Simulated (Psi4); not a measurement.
# CCD/6-31G(d) (density fitting, density fitting for correlation, Cartesian functions) run of CH3AlN− (SMILES [H][Al-]([H])([H])[C]#N), part 2 of 2

Psi4 1.11. The steps go on from the part before.

## Step 3: The distorted shape at the same level

run.py

```python
import psi4

psi4.set_memory(1600000000)
psi4.set_num_threads(1)
psi4.core.set_output_file('ch3aln.out', False)

mol = psi4.geometry("""
-1 1
Al    -0.017450     0.024230    -2.646274
C      0.003570    -0.008410     1.405440
N      0.029370    -0.033690     2.563760
H      1.516740     0.038920    -3.146924
H     -0.797400     1.352980    -3.133044
H     -0.776880    -1.308760    -3.146384
symmetry c1
""")

options = {'basis': '6-31G*', 'scf_type': 'df', 'freeze_core': True, 'cc_type': 'df'}
psi4.set_options(options)

e_tot, wfn = psi4.energy('ccd', molecule=mol, return_wfn=True)
print('E =', round(e_tot, 9))
```

On the command line:

```bash
$ python run.py
```

ch3aln.out:

```text
For method 'CCD', SCF Algorithm Type (re)set to DISK_DF.

   => Loading Basis Set <=

    Name: 6-31G*
    Role: ORBITAL
    Keyword: BASIS

         ---------------------------------------------------------
                                   SCF
                              RHF Reference
                        1 Threads,   1525 MiB Core
         ---------------------------------------------------------

  ==> Geometry <==

    Molecular point group: c1
    Full point group: C1

    Geometry (in Angstrom), charge = -1, multiplicity = 1:

       Center              X                  Y                   Z               Mass
    ------------   -----------------  -----------------  -----------------  -----------------
         AL          -0.016116124495     0.021286323550    -2.143938398473    26.981538530000
         C            0.004903875505    -0.011353676450     1.907775601527    12.000000000000
         N            0.030703875505    -0.036633676450     3.066095601527    14.003074004430
         H            1.518073875505     0.035976323550    -2.644588398473     1.007825032230
         H           -0.796066124495     1.350036323550    -2.630708398473     1.007825032230
         H           -0.775546124495    -1.311703676450    -2.644048398473     1.007825032230

  Running in c1 symmetry.

  Rotational constants: A =      2.36106  B =      0.05203  C =      0.05202 [cm^-1]
  Rotational constants: A =  70782.85048  B =   1559.68805  C =   1559.65541 [MHz]
  Nuclear repulsion =   55.851664918674693

  Charge       = -1
  Multiplicity = 1
  Electrons    = 30
  Nalpha       = 15
  Nbeta        = 15

  ==> Algorithm <==

  SCF Algorithm Type is DISK_DF.
  DIIS enabled.
  MOM disabled.
  Fractional occupation disabled.
  Guess Type is SAD.
  Energy threshold   = 1.00e-08
  Density threshold  = 1.00e-08
  Integral threshold = 1.00e-12

  ==> Primary Basis <==

  Basis Set: 6-31G*
    Blend: 6-31G*
    Number of shells: 26
    Number of basis functions: 55
    Number of Cartesian functions: 55
    Spherical Harmonics?: false
    Max angular momentum: 2

   => Loading Basis Set <=

    Name: (6-31G* AUX)
    Role: JKFIT
    Keyword: DF_BASIS_SCF

  ==> Integral Setup <==

  ==> DiskDFJK: Density-Fitted J/K Matrices <==

    J tasked:                  Yes
    K tasked:                  Yes
    wK tasked:                  No
    Integrals threads:           1
    Memory [MiB]:             1144
    Algorithm:                Core
    Integral Cache:           SAVE
    Schwarz Cutoff:          1E-12
    Fitting Condition:       1E-10

   => Auxiliary Basis Set <=

  Basis Set: (6-31G* AUX)
    Blend: CC-PVDZ-JKFIT
    Number of shells: 111
    Number of basis functions: 367
    Number of Cartesian functions: 367
    Spherical Harmonics?: false
    Max angular momentum: 3

  Minimum eigenvalue in the overlap matrix is 5.8424861796E-03.
  Reciprocal condition number of the overlap matrix is 1.0935661097E-03.
    Using symmetric orthogonalization.

  ==> Pre-Iterations <==

  SCF Guess: Superposition of Atomic Densities via on-the-fly atomic UHF (no occupation information).

   -------------------------
    Irrep   Nso     Nmo
   -------------------------
     A         55      55
   -------------------------
    Total      55      55
   -------------------------

  ==> Iterations <==

                           Total Energy        Delta E     RMS |[F,P]|

   @DF-RHF iter SAD:  -334.19860316058021   -3.34199e+02   0.00000e+00
   @DF-RHF iter   1:  -335.84160439515358   -1.64300e+00   6.49759e-03 ADIIS/DIIS
   @DF-RHF iter   2:  -335.88522632142354   -4.36219e-02   4.45804e-03 ADIIS/DIIS
   @DF-RHF iter   3:  -335.90945113925409   -2.42248e-02   7.02638e-04 ADIIS/DIIS
   @DF-RHF iter   4:  -335.91026027433895   -8.09135e-04   1.79447e-04 ADIIS/DIIS
   @DF-RHF iter   5:  -335.91033053027002   -7.02559e-05   2.79352e-05 DIIS
   @DF-RHF iter   6:  -335.91033326667053   -2.73640e-06   6.42531e-06 DIIS
   @DF-RHF iter   7:  -335.91033339019583   -1.23525e-07   1.43200e-06 DIIS
   @DF-RHF iter   8:  -335.91033339557345   -5.37761e-09   1.94068e-07 DIIS
   @DF-RHF iter   9:  -335.91033339571339   -1.39948e-10   2.17385e-08 DIIS
   @DF-RHF iter  10:  -335.91033339571675   -3.35376e-12   4.63041e-09 DIIS
  Energy and wave function converged.

  ==> Post-Iterations <==

    Orbital Energies [Eh]
    ---------------------

    Doubly Occupied:

       1A    -58.368107     2A    -15.286683     3A    -10.967530
       4A     -4.787659     5A     -3.102484     6A     -3.099957
       7A     -3.099950     8A     -0.931038     9A     -0.445506
      10A     -0.339776    11A     -0.301559    12A     -0.301349
      13A     -0.197547    14A     -0.197547    15A     -0.195797

    Virtual:

      16A      0.155012    17A      0.264388    18A      0.264452
      19A      0.303943    20A      0.375647    21A      0.458419
      22A      0.458591    23A      0.488031    24A      0.488145
      25A      0.490929    26A      0.713791    27A      0.767995
      28A      0.768006    29A      0.850518    30A      0.886112
      31A      0.886153    32A      1.037971    33A      1.037977
      34A      1.085342    35A      1.113526    36A      1.306163
      37A      1.306178    38A      1.350648    39A      1.401156
      40A      1.470236    41A      1.471211    42A      1.787114
      43A      2.084636    44A      2.084636    45A      2.151476
      46A      2.151476    47A      2.465184    48A      2.564354
      49A      2.564354    50A      2.989158    51A      3.222978
      52A      3.222980    53A      3.587289    54A      4.354035
      55A      4.677218

    Final Occupation by Irrep:
              A
    DOCC [    15 ]
    NA   [    15 ]
    NB   [    15 ]

  @DF-RHF Final Energy:  -335.91033339571675

   => Energetics <=

    Nuclear Repulsion Energy =             55.8516649186746932
    One-Electron Energy =                -580.2790187317857544
    Two-Electron Energy =                 188.5170204173942921
    Total Energy =                       -335.9103333957167479

Computation Completed

Properties will be evaluated at   0.000000,   0.000000,   0.000000 [a0]

Properties computed using the SCF density matrix

 Multipole Moments:

 ------------------------------------------------------------------------------------
     Multipole            Electronic (a.u.)      Nuclear  (a.u.)        Total (a.u.)
 ------------------------------------------------------------------------------------

 L = 1.  Multiply by 2.5417464519 to convert [e a0] to [Debye]
 Dipole X            :          0.0116949           -0.0353334           -0.0236385
 Dipole Y            :         -0.0207736            0.0500274            0.0292538
 Dipole Z            :          2.6026363           -5.4447196           -2.8420833
 Magnitude           :                                                    2.8423321

 ------------------------------------------------------------------------------------

	total time  =          1 seconds =       0.02 minutes
  Constructing Basis Sets for DFOCC...

   => Loading Basis Set <=

    Name: (6-31G* AUX)
    Role: JKFIT
    Keyword: DF_BASIS_SCF

   => Loading Basis Set <=

    Name: (6-31G* AUX)
    Role: RIFIT
    Keyword: DF_BASIS_CC

  Module DFOCC Options:
  ----------------------------------------------------------------------------
  ACTIVE                        => (empty)
  BASIS_RELATIVISTIC            => (empty)
  BENCH                         => (empty)
  CC_DIIS_MAX_VECS              => (empty)
  CC_DIIS_MIN_VECS              => (empty)
  CC_LAMBDA                     => (empty)
  CC_MAXITER                    => (empty)
  CC_TYPE                       => DF              !
  CHOLESKY                      => FALSE           !
  CHOLESKY_TOLERANCE            => (empty)
  CI_TYPE                       => (empty)
  COMPUT_S2                     => (empty)
  CUBEPROP_BASIS_FUNCTIONS      => (empty)
  CUBEPROP_FILEPATH             => (empty)
  CUBEPROP_ISOCONTOUR_THRESHOLD => (empty)
  CUBEPROP_ORBITALS             => (empty)
  CUBEPROP_TASKS                => (empty)
  CUBIC_BASIS_TOLERANCE         => (empty)
  CUBIC_BLOCK_MAX_POINTS        => (empty)
  CUBIC_GRID_OVERAGE            => (empty)
  CUBIC_GRID_SPACING            => (empty)
  CUTOFF                        => (empty)
  DDX                           => (empty)
  DEBUG                         => (empty)
  DERTYPE                       => (empty)
  DF_BASIS_CC                   => (empty)
  DIE_IF_NOT_CONVERGED          => (empty)
  DKH_ORDER                     => (empty)
  DOCC                          => (empty)
  DO_DIIS                       => (empty)
  DO_LEVEL_SHIFT                => (empty)
  DO_SCS                        => FALSE           !
  DO_SOS                        => FALSE           !
  E3_SCALE                      => (empty)
  EKT_IP                        => (empty)
  EXTERNAL_POTENTIAL_SYMMETRY   => (empty)
  E_CONVERGENCE                 => 1e-06           !
  FREEZE_CORE                   => 1               !
  FREEZE_CORE_POLICY            => (empty)
  FROZEN_DOCC                   => (empty)
  FROZEN_UOCC                   => (empty)
  HESS_TYPE                     => (empty)
  INTEGRAL_CUTOFF               => (empty)
  INTEGRAL_PACKAGE              => (empty)
  LEVEL_SHIFT                   => (empty)
  LINEQ_SOLVER                  => (empty)
  LITERAL_CFOUR                 => (empty)
  LS_THC_BASIS_TOLERANCE        => (empty)
  LS_THC_DF                     => (empty)
  LS_THC_PRUNING_SCHEME         => (empty)
  LS_THC_RADIAL_POINTS          => (empty)
  LS_THC_SPHERICAL_POINTS       => (empty)
  LS_THC_S_EPSILON              => (empty)
  LS_THC_WEIGHTS_TOLERANCE      => (empty)
  MAT_NUM_COLUMN_PRINT          => (empty)
  MAX_MOGRAD_CONVERGENCE        => (empty)
  MAX_RADIAL_MOMENT             => (empty)
  MBIS_D_CONVERGENCE            => (empty)
  MBIS_MAXITER                  => (empty)
  MBIS_PRUNING_SCHEME           => (empty)
  MBIS_RADIAL_POINTS            => (empty)
  MBIS_SPHERICAL_POINTS         => (empty)
  MOLDEN_WITH_VIRTUAL           => (empty)
  MOLDEN_WRITE                  => (empty)
  MO_DIIS_NUM_VECS              => (empty)
  MO_MAXITER                    => (empty)
  MO_STEP_MAX                   => (empty)
  MP2_AMP_TYPE                  => (empty)
  MP2_OS_SCALE                  => (empty)
  MP2_SOS_SCALE                 => (empty)
  MP2_SOS_SCALE2                => (empty)
  MP2_SS_SCALE                  => (empty)
  MP2_TYPE                      => (empty)
  MP_TYPE                       => (empty)
  NAT_ORBS                      => FALSE           !
  NUM_FROZEN_DOCC               => (empty)
  NUM_FROZEN_UOCC               => (empty)
  NUM_GPUS                      => (empty)
  OCC_ORBS_PRINT                => (empty)
  OEPROP                        => (empty)
  OO_SCALE                      => (empty)
  OPT_METHOD                    => (empty)
  ORBITAL_OPTIMIZER_PACKAGE     => (empty)
  ORB_OPT                       => FALSE           !
  ORB_RESP_SOLVER               => (empty)
  ORTH_TYPE                     => (empty)
  PARENT_SYMMETRY               => (empty)
  PCG_BETA_TYPE                 => (empty)
  PCG_CONVERGENCE               => (empty)
  PCG_MAXITER                   => (empty)
  PCM                           => (empty)
  PE                            => (empty)
  PPL_TYPE                      => (empty)
  PRINT                         => (empty)
  PRINT_NOONS                   => (empty)
  PROPERTIES                    => (empty)
  PROPERTIES_ORIGIN             => (empty)
  PUREAM                        => (empty)
  QCHF                          => (empty)
  QC_MODULE                     => (empty)
  RAS1                          => (empty)
  RAS2                          => (empty)
  RAS3                          => (empty)
  RAS4                          => (empty)
  READ_SCF_3INDEX               => (empty)
  REGULARIZATION                => (empty)
  REG_PARAM                     => (empty)
  RELATIVISTIC                  => (empty)
  REMP_A                        => (empty)
  RESTRICTED_DOCC               => (empty)
  RESTRICTED_UOCC               => (empty)
  RMS_MOGRAD_CONVERGENCE        => (empty)
  R_CONVERGENCE                 => (empty)
  SCF_TYPE                      => DISK_DF         !
  SCREENING                     => (empty)
  SCS_TYPE                      => (empty)
  SOCC                          => (empty)
  SOS_TYPE                      => (empty)
  TRIPLES_IABC_TYPE             => (empty)
  WFN                           => (empty)
  WFN_TYPE                      => DF-CCD          !
  WRITER_FILE_LABEL             => (empty)
  ZORA_BASIS_TOLERANCE          => (empty)
  ZORA_NR_DEBUG                 => (empty)
  ZORA_PRUNING_SCHEME           => (empty)
  ZORA_RADIAL_POINTS            => (empty)
  ZORA_SPHERICAL_POINTS         => (empty)

	For this residual convergence, default PCG convergence is:     1.00e-07
	For this energy convergence, default residual convergence is:     3.16e-07

 ==============================================================================
 ==============================================================================
 ==============================================================================

                       DF-CCD

 ==============================================================================
 ==============================================================================
 ==============================================================================

	MO spaces...

	 FC   OCC   VIR   FV
	----------------------
	  7    8    40    0

	Number of basis functions in the DF-CC basis: 230

	Total memory requirement for DF+CC int:      6.61 MB
	Memory for high mem Wabef algorithm   :     12.01 MB
	I will use the HIGH_MEM Wabef algorithm!

	Computing DF-MP2 energy ...
	=======================================================================
	Nuclear Repulsion Energy (a.u.)    :    55.85166491867469
	DF-HF Energy (a.u.)                :  -335.91033339571675
	REF Energy (a.u.)                  :  -335.91033339571675
	DF-MP2 Correlation Energy (a.u.)   :    -0.33264481769504
	DF-MP2 Total Energy (a.u.)         :  -336.24297821341179
	=======================================================================

 ==============================================================================
 ================ Performing DF-CCD iterations... =============================
 ==============================================================================

  Iter       E_corr                  DE                 T2 RMS
  ----   ----------------      ----------------       ----------
   1      -0.3409643538         -0.0083195362         1.89e-04
   2      -0.3531227806         -0.0121584268         6.91e-05
   3      -0.3542905698         -0.0011677892         2.16e-05
   4      -0.3543668641         -0.0000762943         9.67e-06
   5      -0.3544834881         -0.0001166240         3.98e-06
   6      -0.3545160695         -0.0000325814         1.23e-06
   7      -0.3545122918          0.0000037777         4.46e-07
   8      -0.3545230780         -0.0000107863         1.36e-07
   9      -0.3545231931         -0.0000001150         2.97e-08

 ==============================================================================
 ===================== DF-CCD ITERATIONS ARE CONVERGED ========================
 ==============================================================================

	=======================================================================
	================ CCD FINAL RESULTS ====================================
	=======================================================================
	Nuclear Repulsion Energy (a.u.)    :    55.85166491867469
	SCF Energy (a.u.)                  :  -335.91033339571675
	REF Energy (a.u.)                  :  -335.91033339571675
	DF-CCD Correlation Energy (a.u.)   :    -0.35452319305413
	DF-CCD Total Energy (a.u.)         :  -336.26485658877090
	=======================================================================

	total time  =          1 seconds =       0.02 minutes
```

Standard output:

```text
E = -336.264856589
```

Wall time 3.3 s (1 thread of AMD EPYC 7B13 (Zen 3), shared host); peak memory 0.2 GiB.

## Step 4: Outcome

The summary covers parts 1 to 2.

At CCD/6-31G* (density fitting, density fitting for correlation, Cartesian functions), 7 core orbitals frozen:

| quantity | value |
| --- | --- |
| first shape: total energy | -336.36846 Eh |
| first shape: HOMO energy (Hartree–Fock orbitals) | -6.01 eV |
| first shape: LUMO energy (Hartree–Fock orbitals) | 8.09 eV |
| first shape: HOMO–LUMO gap (to an unbound level, set by the basis) | 14.10 eV |
| first shape: correlation energy (7 core orbitals frozen) | -359.2 mEh |
| distorted shape: total energy | -336.26486 Eh |
| distorted shape: HOMO energy (Hartree–Fock orbitals) | -5.33 eV |
| distorted shape: LUMO energy (Hartree–Fock orbitals) | 4.22 eV |
| distorted shape: HOMO–LUMO gap (to an unbound level, set by the basis) | 9.55 eV |
| distorted shape: correlation energy (7 core orbitals frozen) | -354.5 mEh |
| energy change with the Al1–C2 bond stretched from 2.026 to 4.052 Å | 2.819 eV |

In words: With the Al1–C2 bond stretched from 2.026 to 4.052 Å the energy rises by 2.82 eV (272 kJ/mol). The first shape isn't relaxed at this level, so the change isn't measured from a minimum.
